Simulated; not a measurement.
Input file:

```yaml
crystal:
  periodic: [false, false, false]
  atoms:
    - {symbol: Mo, position_ang: [0.000000, 0.000000, 0.000000]}
    - {symbol: C, position_ang: [0.000000, 0.000000, 1.653600]}
basis:
  gaussian: {orbitals: def2-mTZVP}
magnetization: {spin_polarized: false, initial_magnetization: 4}
hamiltonian: {xc: hf}
charge: 1
output: {forces: true, orbitals: {seedname: orbitals}}
```

```sh
$ dft run in.yaml --threads 1 --pin off --events-out ev --progress --plain --max-ram 2393MiB
```

(1) How does this run end?

## Answers

(1) Refused. The input was made wrong on purpose (unknown input key), so the run isn't a sound calculation of what was asked.
```
Error: YAML parse error: error: line 10 column 1: unknown field `charge`, expected one of crystal, accuracy, basis, kpoints, hamiltonian, magnetization, projection, total_charge, correlation, batch, efield, external_charges, scf, relax, neb, saddle, md, ramp, phonons, dielectric, real_time, elastic, magnetic_configurations, gw, evaluate, workflow, output, checkpoint, execution
  --> <input>:10:1
   |
 8 | magnetization: {spin_polarized: false, initial_magnetization: 4}
 9 | hamiltonian: {xc: hf}
10 | charge: 1
   | ^ unknown field `charge`, expected one of crystal, accuracy, basis, kpoints, hamiltonian, magnetization, projection, total_charge, correlation, batch, efield, external_charges, scf, relax, neb, saddle, md, ramp, phonons, dielectric, real_time, elastic, magnetic_configurations, gw, evaluate, workflow, output, checkpoint, execution
11 | output: {forces: true, orbitals: {seedname: orbitals}}
   |
```

The run behind this (2 atoms in its input) lasted 0.03 s of wall time on one thread of Intel Xeon Platinum 8488C. The host was shared, so the time is rough. The program was a development build.
